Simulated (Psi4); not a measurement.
**CH4BS (SMILES C[B]S): levels of theory compared**

Aim: a comparison of 6 runs (UHF/6-31G*, UHF/def2-SVP, UB3LYP/6-31G*, UMP2/6-31+G*, UMP2/2ZaPa-NR) of CH4BS. 

Program for the calculation: Psi4 1.11.

### 1 Starting point

CH4BS: 7 atoms, total charge 0, spin state doublet. As SMILES, `C[B]S`. Geometry: relaxed at PBE0-D4/def2-TZVP. This is one conformer, not always the lowest.

Bond lengths: C1–B2 1.547 Å, B2–S3 1.759 Å, C1–H4 1.095 Å, C1–H5 1.095 Å, C1–H6 1.095 Å, S3–H7 1.346 Å. Angles: C1–B2–S3 128.0°, B2–C1–H4 109.7°, B2–C1–H5 114.7°, B2–C1–H6 109.7°, B2–S3–H7 99.1°, H4–C1–H5 108.3°, H4–C1–H6 105.7°, H5–C1–H6 108.3°.

### 2 The polarisability at UHF/6-31G(d) (Cartesian functions) (run 1)

ch4bs.dat

```
memory 1600 MB

molecule {
  0 2
  C     -0.877200     0.454500    -0.160300
  B      0.209500    -0.571500     0.240900
  S      1.952900    -0.430400     0.053400
  H     -1.579800    -0.007400    -0.862100
  H     -0.492900     1.374600    -0.613900
  H     -1.471500     0.726300     0.718400
  H      2.320300    -1.614000     0.577800
}

set reference uhf
set scf_type direct
set basis_guess STO-3G

properties('hf/6-31G*', properties=['dipole_polarizabilities'])
```

Command:

```
psi4 -n 1 ch4bs.dat ch4bs.out
```

ch4bs.out:

```text
[...]
  Running in c1 symmetry.
[...]
  Nuclear repulsion =   80.534979943833477
[...]
  Multiplicity = 2
[...]
  Nalpha       = 16
  Nbeta        = 15
[...]
    Number of basis functions: 23
[...]
   @DF-UHF iter   1:  -457.20950275938714   -2.23773e+00   7.04562e-03 DIIS/ADIIS
[...]
   @UHF iter  12:  -462.36377604840720   -9.53077e-09   6.05853e-07 DIIS
[...]
   @S^2 Observed:                7.560456717E-01
[...]
    Orbital Energies [Eh]
    ---------------------
    Alpha Occupied:
       1A    -91.945956     2A    -11.210270     3A     -8.960819
       4A     -7.635810     5A     -6.643636     6A     -6.642665
       7A     -6.640378     8A     -1.002999     9A     -0.950615
      10A     -0.647049    11A     -0.583512    12A     -0.557947
      13A     -0.523174    14A     -0.491828    15A     -0.396597
      16A     -0.319924
    Alpha Virtual:
      17A      0.111546    18A      0.180763    19A      0.254755
      20A      0.260140    21A      0.310588    22A      0.327270
      23A      0.393167    24A      0.497207    25A      0.524290
[...]
  @UHF Final Energy:  -462.36377604840720
   => Energetics <=
    Nuclear Repulsion Energy =             80.5349799438334770
    One-Electron Energy =                -795.9316054822797923
    Two-Electron Energy =                 253.0328494900390979
    Total Energy =                       -462.3637760484072032
  UHF NO Occupations:
  HONO-2 :   14  A 1.9988949
  HONO-1 :   15  A 1.9987887
[...]
 Multipole Moments:
 ------------------------------------------------------------------------------------
     Multipole            Electronic (a.u.)      Nuclear  (a.u.)        Total (a.u.)
 ------------------------------------------------------------------------------------
 L = 1.  Multiply by 2.5417464519 to convert [e a0] to [Debye]
 Dipole X            :          3.5850352           -3.8299208           -0.2448856
 Dipole Y            :         -1.8029540            1.6583182           -0.1446357
 Dipole Z            :          0.5888885           -0.5047244            0.0841641
 Magnitude           :                                                    0.2966008
[...]
```

Run time: 7.5 s. Hardware: 1 thread of Intel Xeon 6975P-C (Granite Rapids), shared host; peak memory 0.21 GiB.

### 3 Energy and gradient at UHF/def2-SVP (run 2)

input.json

```json
{
  "schema_name": "qcschema_input",
  "schema_version": 1,
  "molecule": {
    "schema_name": "qcschema_molecule",
    "schema_version": 2,
    "symbols": ["C", "B", "S", "H", "H", "H", "H"],
    "geometry": [-1.65766776, 0.85888052, -0.3029231, 0.39589762, -1.07997848, 0.45523502, 3.69044615, -0.81333812, 0.10091138, -2.98538933, -0.01398397, -1.62913289, -0.93144601, 2.59761753, -1.16010287, -2.78073199, 1.37250808, 1.35757925, 4.38473153, -3.05001797, 1.09188375],
    "molecular_charge": 0,
    "molecular_multiplicity": 2,
    "fix_symmetry": "c1"
  },
  "driver": "gradient",
  "model": {
    "method": "hf",
    "basis": "def2-SVP"
  },
  "keywords": {
    "reference": "uhf",
    "puream": true,
    "e_convergence": 1e-09,
    "d_convergence": 1e-08,
    "scf_type": "pk",
    "maxiter": 200
  }
}
```

Command:

```
psi4 --qcschema input.json -n 1 --memory 1600MB
```

stdout:

```text
[...]
  Running in c1 symmetry.
[...]
  Nuclear repulsion =   80.534979953846118
[...]
  Multiplicity = 2
[...]
  Nalpha       = 16
  Nbeta        = 15
[...]
    Number of basis functions: 66
[...]
   @UHF iter   1:  -462.12271403401087   -5.06342e-01   5.36557e-03 ADIIS/DIIS
[...]
   @UHF iter  14:  -462.21653846597764   -3.12639e-12   7.45535e-09 DIIS
[...]
   @S^2 Observed:                7.564484678E-01
[...]
  @UHF Final Energy:  -462.21653846597764
   => Energetics <=
    Nuclear Repulsion Energy =             80.5349799538461184
    One-Electron Energy =                -795.6454618014563493
    Two-Electron Energy =                 252.8939433816325959
    Total Energy =                       -462.2165384659776350
  UHF NO Occupations:
  HONO-2 :   14  A 1.9988058
  HONO-1 :   15  A 1.9987089
[...]
 Multipole Moments:
 ------------------------------------------------------------------------------------
     Multipole            Electronic (a.u.)      Nuclear  (a.u.)        Total (a.u.)
 ------------------------------------------------------------------------------------
 L = 1.  Multiply by 2.5417464519 to convert [e a0] to [Debye]
 Dipole X            :          3.7079571           -3.8299208           -0.1219637
 Dipole Y            :         -1.7435748            1.6583182           -0.0852565
 Dipole Z            :          0.5526775           -0.5047244            0.0479531
 Magnitude           :                                                    0.1563436
[...]
  -Total Gradient:
     Atom            X                  Y                   Z
    ------   -----------------  -----------------  -----------------
       1        0.008821690590    -0.008813373845     0.003583242319
       2        0.005249187946     0.008996639657    -0.004562696535
       3       -0.013240057880     0.004043440822    -0.000951496724
       4       -0.000910025119    -0.000195710252    -0.000101782155
       5        0.000285034776     0.001097066163    -0.000537388405
       6       -0.000845285369    -0.000020694816     0.000241749662
       7        0.000639455062    -0.005107367730     0.002328371838
[...]
```

The result, in JSON:

```text
{
 "driver": "gradient",
 "model": {
  "method": "hf",
  "basis": "def2-SVP"
 },
 "success": true,
 "return_result": [0.008821690589972161, -0.008813373845442486, 0.0035832423189135244, 0.005249187946077261, 0.008996639657474603, -0.00456269653514127, -0.013240057879655154, 0.004043440822102007, -0.0009514967243411387, -0.0009100251186315578, -0.00019571025182604784, -0.00010178215474840324, 0.0002850347763862088, 0.0010970661632592749, -0.0005373884048407163, -0.0008452853693413365, -2.0694816124156024e-05, 0.00024174966193662994, 0.0006394550615103495, -0.005107367730162238, 0.0023283718384008167],
 "properties": {
  "calcinfo_nbasis": 66,
  "calcinfo_nmo": 66,
  "calcinfo_nalpha": 16,
  "calcinfo_nbeta": 15,
  "calcinfo_natom": 7,
  "nuclear_repulsion_energy": 80.53497995384612,
  "return_energy": -462.21653846597764,
  "return_gradient": [0.008821690589972161, -0.008813373845442486, 0.0035832423189135244, 0.005249187946077261, 0.008996639657474603, -0.00456269653514127, -0.013240057879655154, 0.004043440822102007, -0.0009514967243411387, -0.0009100251186315578, -0.00019571025182604784, -0.00010178215474840324, 0.0002850347763862088, 0.0010970661632592749, -0.0005373884048407163, -0.0008452853693413365, -2.0694816124156024e-05, 0.00024174966193662994, 0.0006394550615103495, -0.005107367730162238, 0.0023283718384008167],
  "scf_one_electron_energy": -795.6454618014563,
  "scf_two_electron_energy": 252.8939433816326,
  "scf_dipole_moment": [-0.12196366484173726, -0.08525654588868892, 0.04795311691654569],
  "scf_total_energy": -462.21653846597764,
  "scf_total_gradient": [0.008821690589972161, -0.008813373845442486, 0.0035832423189135244, 0.005249187946077261, 0.008996639657474603, -0.00456269653514127, -0.013240057879655154, 0.004043440822102007, -0.0009514967243411387, -0.0009100251186315578, -0.00019571025182604784, -0.00010178215474840324, 0.0002850347763862088, 0.0010970661632592749, -0.0005373884048407163, -0.0008452853693413365, -2.0694816124156024e-05, 0.00024174966193662994, 0.0006394550615103495, -0.005107367730162238, 0.0023283718384008167],
  "scf_iterations": 14
 }
}
```

Wall time 2.1 s (1 thread of Intel Xeon 6975P-C (Granite Rapids), shared host); peak memory 0.22 GiB.

Runs 3 to 4 aren't shown in full; the table further down has their settings and results.

### 4 The energy at UMP2/6-31+G(d) (spherical functions) (run 5)

calc.dat

```
memory 1.6 GB

molecule {
  0 2
  C
  B 1 R2
  S 2 R3 1 A3
  H 1 R4 2 A4 3 D4
  H 1 R5 4 A5 2 D5
  H 1 R6 4 A6 5 D6
  H 3 R7 2 A7 1 D7

  R2 = 1.547435
  R3 = 1.759122
  A3 = 127.96398
  R4 = 1.095227
  A4 = 109.69504
  D4 = 122.05833
  R5 = 1.095456
  A5 = 108.29735
  D5 = 125.86363
  R6 = 1.095071
  A6 = 105.70575
  D6 = 115.89485
  R7 = 1.345692
  A7 = 99.11953
  D7 = -179.98513
  units angstrom
  symmetry c1
}

set globals {
  reference       uhf
  puream          true
  e_convergence   1e-09
  d_convergence   1e-08
  scf_type        pk
  num_frozen_docc 7
  mp2_type        conv
  maxiter         200
}

energy('mp2/6-31+G*')
```

Command:

```
psi4 calc.dat calc.out -n 1
```

calc.out:

```text
[...]
  Running in c1 symmetry.
[...]
  Nuclear repulsion =   80.534968969713688
[...]
  Multiplicity = 2
[...]
  Nalpha       = 16
  Nbeta        = 15
[...]
    Number of basis functions: 66
[...]
   @UHF iter   1:  -462.25497357245268   -5.87248e-01   5.90230e-03 ADIIS/DIIS
[...]
   @UHF iter  14:  -462.36452292020454   -3.18323e-12   7.88298e-09 DIIS
[...]
   @S^2 Observed:                7.562571298E-01
[...]
    Orbital Energies [Eh]
    ---------------------
    Alpha Occupied:
       1A    -91.945106     2A    -11.210146     3A     -8.964073
       4A     -7.639773     5A     -6.646191     6A     -6.645242
       7A     -6.642903     8A     -1.006969     9A     -0.954522
      10A     -0.650440    11A     -0.586516    12A     -0.561184
      13A     -0.526262    14A     -0.495586    15A     -0.399494
      16A     -0.321580
    Alpha Virtual:
      17A      0.051641    18A      0.064443    19A      0.070716
      20A      0.085216    21A      0.117546    22A      0.120792
      23A      0.131337    24A      0.143212    25A      0.148230
[...]
  @UHF Final Energy:  -462.36452292020454
   => Energetics <=
    Nuclear Repulsion Energy =             80.5349689697136881
    One-Electron Energy =                -795.8473545889473826
    Two-Electron Energy =                 252.9478626990292014
    Total Energy =                       -462.3645229202045357
  UHF NO Occupations:
  HONO-2 :   14  A 1.9988558
  HONO-1 :   15  A 1.9986977
[...]
 Multipole Moments:
 ------------------------------------------------------------------------------------
     Multipole            Electronic (a.u.)      Nuclear  (a.u.)        Total (a.u.)
 ------------------------------------------------------------------------------------
 L = 1.  Multiply by 2.5417464519 to convert [e a0] to [Debye]
 Dipole X            :          0.0009276           -0.0011053           -0.0001777
 Dipole Y            :         -1.2773481            1.5188343            0.2414861
 Dipole Z            :          3.8643388           -3.9199753           -0.0556365
 Magnitude           :                                                    0.2478124
[...]
	SCS-MP2 Total Energy (a.u.)        :  -462.67306393506135
	SOS-MP2 Total Energy (a.u.)        :  -462.64859857070468
	SCSN-MP2 Total Energy (a.u.)       :  -462.49370004400805
[...]
	SOS-PI-MP2 Total Energy (a.u.)     :  -462.69594451245467
[...]
	MP2 Total Energy (a.u.)            :  -462.67464872202481
[...]
```

Wall time 2.5 s (1 thread of Intel Xeon 6975P-C (Granite Rapids), shared host); peak memory 0.27 GiB.

### 5 The energy at UMP2/2ZaPa-NR (DKH2, density fitting, density fitting for correlation) (run 6)

ch4bs.xyz

```xyz
7
CH4BS
C     -0.877200     0.454500    -0.160300
B      0.209500    -0.571500     0.240900
S      1.952900    -0.430400     0.053400
H     -1.579800    -0.007400    -0.862100
H     -0.492900     1.374600    -0.613900
H     -1.471500     0.726300     0.718400
H      2.320300    -1.614000     0.577800
```

run.py

```python
import psi4

psi4.set_memory('1600 MB')
psi4.set_num_threads(1)
psi4.core.set_output_file('ch4bs.out', False)

with open('ch4bs.xyz') as f:
    atoms = ''.join(f.readlines()[2:])
mol = psi4.geometry('0 2\n' + atoms + '')

psi4.set_options(dict(reference='uhf', scf_type='df', mp2_type='df', relativistic='dkh', dkh_order=2))

result = psi4.energy("mp2/2ZaPa-NR", molecule=mol)
print(f'total energy {result:.8f} hartree = {result * 27.211386:.5f} eV')
```

Command:

```
python run.py
```

ch4bs.out:

```text
[...]
  Running in c1 symmetry.
[...]
  Nuclear repulsion =   80.534979943833477
[...]
  Multiplicity = 2
[...]
  Nalpha       = 16
  Nbeta        = 15
[...]
    Number of basis functions: 87
[...]
   @DF-UHF iter   1:  -463.21764713672576   -5.71069e-01   4.94920e-03 DIIS/ADIIS
[...]
   @DF-UHF iter  15:  -463.34691415280668   -3.92220e-12   5.96324e-09 DIIS
[...]
   @S^2 Observed:                7.567633389E-01
[...]
    Orbital Energies [Eh]
    ---------------------
    Alpha Occupied:
       1A    -92.253255     2A    -11.221358     3A     -9.016260
       4A     -7.645785     5A     -6.656709     6A     -6.655570
       7A     -6.653401     8A     -1.007384     9A     -0.954784
      10A     -0.648756    11A     -0.584877    12A     -0.559024
      13A     -0.525602    14A     -0.494535    15A     -0.399203
      16A     -0.320349
    Alpha Virtual:
      17A      0.037946    18A      0.050318    19A      0.053701
      20A      0.054148    21A      0.082892    22A      0.084121
      23A      0.097432    24A      0.103989    25A      0.109552
[...]
  @DF-UHF Final Energy:  -463.34691415280668
   => Energetics <=
    Nuclear Repulsion Energy =             80.5349799438334770
    One-Electron Energy =                -797.0091326476647282
    Two-Electron Energy =                 253.1272385510245613
    Total Energy =                       -463.3469141528066757
  UHF NO Occupations:
  HONO-2 :   14  A 1.9989504
  HONO-1 :   15  A 1.9984284
[...]
 Multipole Moments:
 ------------------------------------------------------------------------------------
     Multipole            Electronic (a.u.)      Nuclear  (a.u.)        Total (a.u.)
 ------------------------------------------------------------------------------------
 L = 1.  Multiply by 2.5417464519 to convert [e a0] to [Debye]
 Dipole X            :          3.6402264           -3.8299208           -0.1896944
 Dipole Y            :         -1.7374725            1.6583182           -0.0791543
 Dipole Z            :          0.5546023           -0.5047244            0.0498779
 Magnitude           :                                                    0.2115116
[...]
```

Standard output:

```text
total energy -463.73807441 hartree = -12618.95575 eV
```

Wall time 2.1 s (1 thread of Intel Xeon 6975P-C (Granite Rapids), shared host); peak memory 0.24 GiB.

### 6 Overview of the runs

| run | level | task | integrals | Cartesian functions | energy (Eh) | dipole moment (D) | HOMO energy (eV) | LUMO energy (eV) | wall time |
| --- | --- | --- | --- | --- | --- | --- | --- | --- | --- |
| 1 | UHF/6-31G* (Cartesian functions) | polarizability | direct | yes | -462.363776 | 0.75 | -8.71 | 3.04 | 7.5 s |
| 2 | UHF/def2-SVP | gradient | pk | no | -462.216538 | 0.40 | -8.67 | 2.84 | 2.1 s |
| 3 | UB3LYP/6-31G* (spherical functions) | gradient | pk | no | -463.509591 | 0.47 | -4.98 | -1.14 | 14 s |
| 4 | UB3LYP/6-31G* (Cartesian functions) | energy | pk | yes | -463.513560 | 0.47 | -4.98 | -1.14 | 11 s |
| 5 | UMP2/6-31+G* (spherical functions) | energy | pk | no | -462.674649 | – | -8.75 | 1.15 | 2.5 s |
| 6 | UMP2/2ZaPa-NR (DKH2, density fitting, density fitting for correlation) | energy | df | no | -463.738074 | – | -8.72 | 0.90 | 2.1 s |

### 7 What came out

| quantity | value |
| --- | --- |
| run 6: total energy | -463.73807 Eh |
| run 6: HOMO energy (Hartree–Fock orbitals) (highest over α and β) | -8.72 eV |
| run 6: LUMO energy (Hartree–Fock orbitals) (lowest over α and β) | 0.90 eV |
| run 6: correlation energy | -391.2 mEh |
| run 6: ⟨S²⟩ of the reference determinant | 0.757 |

In words: Among the runs that give it from their own density at one geometry, the dipole moment runs from 0.40 D (UHF/def2-SVP) to 0.75 D (UHF/6-31G*). Some runs of one species differ in core potentials or relativity; totals across that change don't compare. All runs together took 39 s, the longest 14 s.
